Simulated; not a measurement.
A calculation on a graphite-like stacking of carbon sheets (P6₃/mmc, No. 194, six layers and 12 atoms in the cell; unlike in graphite, two of the six contacts between neighbouring layers are eclipsed, AA, and the other four are AB; start mp-606949) returned lattice constant a 2.455 Å, lattice parameter c 20.415 Å, equilibrium volume per atom 8.88 Å³/atom.

Problem. Which level of theory produced these numbers?
(A) r²SCAN-D4
(B) r²SCAN
(C) r²SCAN+rVV10
(D) PBEsol

Solution. C, r²SCAN+rVV10

The others give: r²SCAN-D4 2.453 Å, 20.624 Å, 8.96 Å³/atom; r²SCAN 2.456 Å, 29.673 Å, 12.92 Å³/atom; PBEsol 2.459 Å, 22.525 Å, 9.83 Å³/atom. The r²SCAN c and volume are not equilibrium values: its layers ended in groups of three with wide gaps between the groups, where the energy hardly changes with distance and the relaxation stops.

Unless a cell is named, each level is at its own relaxed cell (PBEsol 9.83, r²SCAN 12.92 where its run stopped, r²SCAN-D4 8.96, r²SCAN+rVV10 8.88 Å³/atom).

Caveats: the relaxation could not lower the start's symmetry, so the cell can be a saddle point above a distorted one (r²SCAN-D4, r²SCAN, PBEsol, r²SCAN+rVV10). The program's density-functional and Hartree–Fock values are scalar-relativistic unless marked +SOC, with PAW data made under PBE.

A start named mp-… is a Materials Project structure, which need not be a measured phase.
